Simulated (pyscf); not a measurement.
•H₂Si–C(Cl)(Cl)–Cl + hydrogen (H₂) -> H₃Si–C(Cl)(Cl)–Cl + H atom (H•), a hydrogen abstraction (doublet surface; H–H broken, H–Si formed). Single points on ωB97X-D3(BJ)/def2-SVP structures (PySCF, gas phase). Energies in kcal/mol from the separated reactants.

Small-basis levels: PySCF, no dispersion term, spherical d functions. Open shells are spin-unrestricted. 

### Question
In single points HF/6-31G* puts the saddle at 19.1 kcal/mol and the reaction energy at +4.3 kcal/mol. Should these be trusted to within a few kcal/mol? Compare with ωB97M-D3(BJ)/def2-TZVP.

### Answer
ωB97M-D3(BJ)/def2-TZVP gives ΔE‡ = 15.1 kcal/mol and ΔE = +9.8 kcal/mol. HF/6-31G* lies 3.9 kcal/mol over it in the barrier and 5.5 kcal/mol under it in the reaction energy, so on this step it does not hold to within 3.0 kcal/mol. ωB97M-D3(BJ)/def2-TZVP has limits of its own. •H₂Si–C(Cl)(Cl)–Cl lies 117.7 kcal/mol over its isomer •H₂C–Si(Cl)(Cl)–Cl (electronic energy, ωB97M-D3(BJ)/def2-TZVP). H₃Si–C(Cl)(Cl)–Cl lies 129.2 kcal/mol over its isomer H₃C–Si(Cl)(Cl)–Cl (electronic energy, ωB97M-D3(BJ)/def2-TZVP). This is the saddle that the search found; another between the same sides may lie lower. The angle at the transferred H is 174°.
